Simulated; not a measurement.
Ligand exchange: MgH(SH) + C4H10S → Mg(SH)2 + C4H10

Species: MgH(SH), singlet; C4H10S (2-methyl-2-propanethiol) `CC(C)(C)S`, singlet; Mg(SH)2, singlet; C4H10 (isobutane) `CC(C)C`, singlet. The partners trade H for SH: Mg–H and C–SH bonds give way to Mg–SH and C–H.

Shapes, held fixed at every level: PBE0-D4/def2-TZVP. Flexible molecules stand in one conformer, not always the lowest. Programs: an electronic-structure code. The zero-point and thermal change to 298 K, harmonic and unscaled (PBE0-D4/def2-TZVP), is +13.1 kJ/mol.

Problem. Estimate ΔH(298 K) of this reaction.

Solution. The highest level, CCSD(T)/def2-TZVPP, gives ΔH(298 K) = -155.7 kJ/mol; the levels span -164.5 to -154.5. The column of differences is taken from that level and isn't an error. No measured value is set beside it here. Correlated rows may include outer-core shells of Mg, which these sets cover unevenly.

```json
{"level": "r2SCAN-D4/def2-TZVPP", "kind": "meta-GGA", "ΔH(298 K) (kJ/mol)": "-162.3", "less CCSD(T)/def2-TZVPP": "-6.6"}
{"level": "PBE0-D4/def2-TZVPP", "kind": "global hybrid", "ΔH(298 K) (kJ/mol)": "-158.2", "less CCSD(T)/def2-TZVPP": "-2.5"}
{"level": "r2SCAN0-D4/def2-TZVPP", "kind": "global hybrid", "ΔH(298 K) (kJ/mol)": "-164.5", "less CCSD(T)/def2-TZVPP": "-8.8"}
{"level": "wB97X-V/def2-TZVPP", "kind": "range-separated hybrid", "ΔH(298 K) (kJ/mol)": "-154.5", "less CCSD(T)/def2-TZVPP": "+1.2"}
{"level": "MP2/def2-TZVPP", "kind": "perturbation theory", "ΔH(298 K) (kJ/mol)": "-156.1", "less CCSD(T)/def2-TZVPP": "-0.4"}
{"level": "CCSD/def2-SVP", "kind": "coupled cluster or CI", "ΔH(298 K) (kJ/mol)": "-163.0", "less CCSD(T)/def2-TZVPP": "-7.3"}
{"level": "CCSD/def2-TZVPP", "kind": "coupled cluster or CI", "ΔH(298 K) (kJ/mol)": "-160.3", "less CCSD(T)/def2-TZVPP": "-4.6"}
{"level": "CCSD(T)/def2-TZVPP", "kind": "coupled cluster or CI", "ΔH(298 K) (kJ/mol)": "-155.7", "less CCSD(T)/def2-TZVPP": "0.0"}
```

Cost: 28 timed runs behind this (inputs of 4 to 15 atoms) needed 0.35 s to 5.2 min of wall time each (median 2.6 s), on 2 to 4 threads of various Arm Neoverse and Intel Xeon processors (where recorded). For example: PBE0-D4/def2-TZVPP single point (4 runs), 0.7 to 4.3 s each; r2SCAN-D4/def2-TZVPP single point (4 runs), 1.3 to 6 s each; wB97X-V/def2-TZVPP single point (4 runs), 1.9 to 9.5 s each; PBE0-D4/def2-TZVP vibrational analysis (4 runs), 12 s to 5.1 min each. This isn't a like-for-like benchmark. Some hosts were shared, and the program was a development build.
